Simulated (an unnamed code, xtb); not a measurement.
Pulling on the S1–H2 bond in H2S (SMILES S) (multiplicity 1 held, fragments rigid). Energies count from the point at 1.343 Å.
Geometry at that point (charge 0, multiplicity 1):
| atom | x (Å) | y (Å) | z (Å) |
|---|---|---|---|
| S | -0.0004 | 0.1031 | 0.0000 |
| H | -0.9673 | -0.8283 | 0.0000 |
| H | 0.9732 | -0.8214 | 0.0000 |

Restricted levels (R-, RO-) in cc, def2 and unpolarised 6-31G sets keep to the state of the molecule at rest. Active spaces are followed from a long bond inwards. Curves can end on different states.

Correlated levels freeze the cores.

Codes used: the unnamed code with Gaussian orbitals; xtb for the GFN methods. Each number belongs to the level named beside it. The GFN methods have no spin term and hold the electronic entropy of 300 K.

Q: One of these levels gives 98.58 kcal/mol for the energy at R = 4.296 Å. Which?
A) R-HF/cc-pV(T+d)Z
B) CASSCF(4,3)/cc-pV(T+d)Z
C) GFN2-xTB
D) R-PBE/cc-pV(T+d)Z

A: C, GFN2-xTB. The others give 186.24 (R-HF/cc-pV(T+d)Z), 126.98 (R-PBE/cc-pV(T+d)Z), 82.01 (CASSCF(4,3)/cc-pV(T+d)Z)

Doubts at one or more of the structures used: a restricted determinant that unrestricted orbitals would lower (R-HF/cc-pV(T+d)Z, R-PBE/cc-pV(T+d)Z); active orbitals that take no part (CASSCF(4,3)/cc-pV(T+d)Z).
